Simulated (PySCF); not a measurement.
**SOF2 (thionyl fluoride): FCI/STO-3G**

Aim: the vertical ionisation energy of SOF2 (thionyl fluoride) at FCI/STO-3G, from 2 runs. Input form: a Python script.

The calculation is run with PySCF 2.14.0.

13 further runs of the same task are left out: 4 that didn't finish, 9 set aside as unsound or not needed.

**1. Starting point**

SOF2 has 4 atoms, charge 0, and is taken as a singlet. SMILES: `O=S(F)F`. The shape is that of a PBE0-D4/def2-TZVP optimisation.

Bond lengths: O1–S2 1.419 Å, S2–F3 1.588 Å, S2–F4 1.588 Å. Angles: O1–S2–F3 106.5°, O1–S2–F4 106.4°, F3–S2–F4 93.0°.

**2. A single-point energy at FCI/STO-3G**

File run.py:

```python
from pyscf import gto, scf, mcscf
from pyscf import fci

system = gto.M(
    atom=[
    ('O', (0.932400, 0.066600, -1.017800)),
    ('S', (-0.151300, -0.426200, -0.245700)),
    ('F', (-1.124400, 0.804200, 0.000400)),
    ('F', (0.343300, -0.444600, 1.263100)),
],
    max_memory=1860,
    charge=0,
    verbose=3,
    basis='sto-3g',
)

mf = scf.RHF(system)
mf.conv_tol = 1e-10
mf.kernel()
if not mf.converged:
    mf = mf.newton().run(mf.mo_coeff, mf.mo_occ)

cas = mcscf.CASCI(mf, mf.mo_coeff.shape[-1] - 8, (system.nelec[0] - 8, system.nelec[1] - 8))  # full CI above the frozen core
cas.fcisolver = fci.direct_spin0.FCI(system)  # even spin states alone
cas.kernel()
print('<S^2> = %.4f' % cas.fcisolver.spin_square(cas.ci, cas.ncas, cas.nelecas)[0])
etot = cas.e_tot
print('Final energy', etot)
```

Started as:

```console
$ OMP_NUM_THREADS=1 python run.py
```

Log:

```text
converged SCF energy = -662.83980334576
CASCI E = -662.992769063091  E(CI) = -142.937669573533  S^2 = 0.0000000
<S^2> = 0.0000
Final energy -662.9927690630911
```

Run time: 12 s. Hardware: 1 thread of Arm Neoverse V2, shared host; peak memory 0.18 GiB.

**3. The doublet cation, same level**

File job.py:

```python
from pyscf import gto, mcscf

system = gto.M(
    atom=[
    ('O', (0.932400, 0.066600, -1.017800)),
    ('S', (-0.151300, -0.426200, -0.245700)),
    ('F', (-1.124400, 0.804200, 0.000400)),
    ('F', (0.343300, -0.444600, 1.263100)),
],
    basis='sto-3g',
    verbose=4,
    max_memory=1860,
    charge=1,
    spin=1,
)

calc0 = system.ROHF()
calc0.conv_tol = 1e-10
calc0.kernel()
if not calc0.converged:
    calc0 = calc0.newton().run(calc0.mo_coeff, calc0.mo_occ)

cas = mcscf.CASCI(calc0, calc0.mo_coeff.shape[-1] - 8, (system.nelec[0] - 8, system.nelec[1] - 8))  # full CI above the frozen core
cas.fix_spin_(ss=0.75)
cas.kernel()
energy = cas.e_tot
print('E(%s) = %.9f' % ('FCI', energy))
```

Started as:

```console
$ OMP_NUM_THREADS=1 python job.py
```

Log:

```text
PySCF version 2.14.0

[INPUT] num. atoms = 4
[INPUT] num. electrons = 41
[INPUT] charge = 1
[INPUT] spin (= nelec alpha-beta = 2S) = 1
[INPUT] symmetry False subgroup None
[INPUT] Mole.unit = angstrom
[INPUT] Symbol           X                Y                Z      unit          X                Y                Z       unit  Magmom
[INPUT]  1 O      0.932400000000   0.066600000000  -1.017800000000 AA    1.761980638544   0.125855759896  -1.923363249582 Bohr   0.0
[INPUT]  2 S     -0.151300000000  -0.426200000000  -0.245700000000 AA   -0.285915562647  -0.805401274290  -0.464305708806 Bohr   0.0
[INPUT]  3 F     -1.124400000000   0.804200000000   0.000400000000 AA   -2.124808054461   1.519717749375   0.000755890450 Bohr   0.0
[INPUT]  4 F      0.343300000000  -0.444600000000   1.263100000000 AA    0.648742978563  -0.840172234982   2.386913067938 Bohr   0.0

nuclear repulsion = 193.929517224793
number of shells = 14
number of NR pGTOs = 72
number of NR cGTOs = 24
basis = sto-3g
ecp = {}

******** <class 'pyscf.scf.rohf.ROHF'> ********
method = ROHF
initial guess = minao
damping factor = 0
level_shift factor = 0
DIIS = <class 'pyscf.scf.diis.CDIIS'>
diis_start_cycle = 1
diis_space = 8
diis_damp = 0
SCF conv_tol = 1e-10
SCF conv_tol_grad = None
SCF max_cycles = 50
direct_scf = True
direct_scf_tol = 1e-13
num. doubly occ = 20  num. singly occ = 1
Set gradient conv threshold to 1e-05
init E= -663.595185036136
  HOMO = -0.342607116088217  LUMO = 0.108033975145132  gap/eV = 12.26257
cycle= 1 E= -662.288270115464  delta_E= 1.31  |g|= 0.735  |ddm|= 2.24
  HOMO = -0.49115238443107  LUMO = -0.106791963019296  gap/eV = 10.45898
cycle= 2 E= -662.527575832283  delta_E= -0.239  |g|= 0.438  |ddm|= 1.29
  HOMO = -0.552096240432851  LUMO = -0.0481146473826555  gap/eV = 13.71404
cycle= 3 E= -662.597420975314  delta_E= -0.0698  |g|= 0.107  |ddm|= 0.502
  HOMO = -0.473479692094487  LUMO = -0.0357460253031899  gap/eV = 11.91134
cycle= 4 E= -662.618074579781  delta_E= -0.0207  |g|= 0.096  |ddm|= 0.311
  HOMO = -0.481691917994634  LUMO = -0.0208070695698637  gap/eV = 12.54132
cycle= 5 E= -662.627442471914  delta_E= -0.00937  |g|= 0.0273  |ddm|= 0.309
  HOMO = -0.496894226873405  LUMO = -0.0262550831018472  gap/eV = 12.80674
cycle= 6 E= -662.627954139595  delta_E= -0.000512  |g|= 0.0143  |ddm|=  0.1
  HOMO = -0.496624446714057  LUMO = -0.0249265467603601  gap/eV = 12.83555
cycle= 7 E= -662.628544655992  delta_E= -0.000591  |g|= 0.00642  |ddm|= 0.0748
  HOMO = -0.497237608165784  LUMO = -0.0248216168726942  gap/eV = 12.85509
cycle= 8 E= -662.628613467223  delta_E= -6.88e-05  |g|= 0.00183  |ddm|= 0.0233
  HOMO = -0.497542365433481  LUMO = -0.0245226110048303  gap/eV = 12.87152
cycle= 9 E= -662.628621678642  delta_E= -8.21e-06  |g|= 0.000584  |ddm|= 0.0114
  HOMO = -0.49750171803718  LUMO = -0.0245447084835558  gap/eV = 12.86982
cycle= 10 E= -662.628622167582  delta_E= -4.89e-07  |g|= 0.000163  |ddm|= 0.00157
  HOMO = -0.497501333639562  LUMO = -0.0245614411324575  gap/eV = 12.86935
cycle= 11 E= -662.628622220485  delta_E= -5.29e-08  |g|= 7.2e-05  |ddm|= 0.000879
  HOMO = -0.497496561605498  LUMO = -0.0245595797837871  gap/eV = 12.86927
cycle= 12 E= -662.628622231365  delta_E= -1.09e-08  |g|= 1.69e-05  |ddm|= 0.000304
  HOMO = -0.497497326132632  LUMO = -0.0245599707866104  gap/eV = 12.86928
cycle= 13 E= -662.62862223199  delta_E= -6.25e-10  |g|= 3.57e-06  |ddm|= 7.15e-05
  HOMO = -0.49749806128839  LUMO = -0.0245604302599153  gap/eV = 12.86929
cycle= 14 E= -662.628622232021  delta_E= -3.07e-11  |g|= 8.21e-07  |ddm|= 1.8e-05
  HOMO = -0.497497921937023  LUMO = -0.0245603240385436  gap/eV = 12.86929
Extra cycle  E= -662.628622232021  delta_E= -2.27e-13  |g|= 4.01e-07  |ddm|= 2.48e-06
converged SCF energy = -662.628622232021

******** <class 'pyscf.mcscf.casci.CASCI'> ********
CAS (13e+12e, 16o), ncore = 8, nvir = 0
natorb = False
canonicalization = True
sorting_mo_energy = False
******** <class 'pyscf.fci.addons.SpinPenaltyFCISolver'> ********
max. cycles = 200
conv_tol = 1e-08
davidson only = True
linear dependence = 1e-12
level shift = 0.001
max iter space = 12
nroots = 1
pspace_size = 400
spin = None
Density matrix diagonal elements [1.99711099 1.99721481 1.99386208 1.98686301 1.969398   1.98717942
 1.98060474 1.99135878 1.96351393 1.98720196 1.91791988 1.9209199
 1.06316468 0.10541268 0.09204149 0.04623366]
CASCI converged
CASCI E = -662.775058892228  E(CI) = -142.717830374045  S^2 = 0.7500000
E(FCI) = -662.775058892
```

Wall time 1.7 min (1 thread of Arm Neoverse V2, shared host); peak memory 0.34 GiB.

**4. What came out**

At FCI/STO-3G, 8 core orbitals frozen:

| quantity | value |
| --- | --- |
| singlet SOF2: total energy | -662.99277 Eh |
| singlet SOF2: dipole moment (Hartree–Fock density) | 2.37 D |
| singlet SOF2: HOMO energy (Hartree–Fock orbitals) | -7.81 eV |
| singlet SOF2: LUMO energy (Hartree–Fock orbitals) | 9.02 eV |
| singlet SOF2: HOMO–LUMO gap (Hartree–Fock orbitals) | 16.83 eV |
| singlet SOF2: correlation energy (8 core orbitals frozen) | -153.0 mEh |
| doublet cation: total energy | -662.77506 Eh |
| doublet cation: correlation energy (8 core orbitals frozen) | -146.4 mEh |
| vertical ionisation energy (to the doublet cation) | 5.924 eV |

**Reading.** The vertical ionisation energy comes to 5.92 eV (572 kJ/mol). In a minimal basis such a difference can be off by several eV, whatever the method. Mulliken charges (singlet SOF2) of the mean-field density run from -0.56 on O1 to +1.04 on S2. Mulliken charges (doublet cation) of the mean-field density run from -0.12 on O1 to +1.24 on S2.
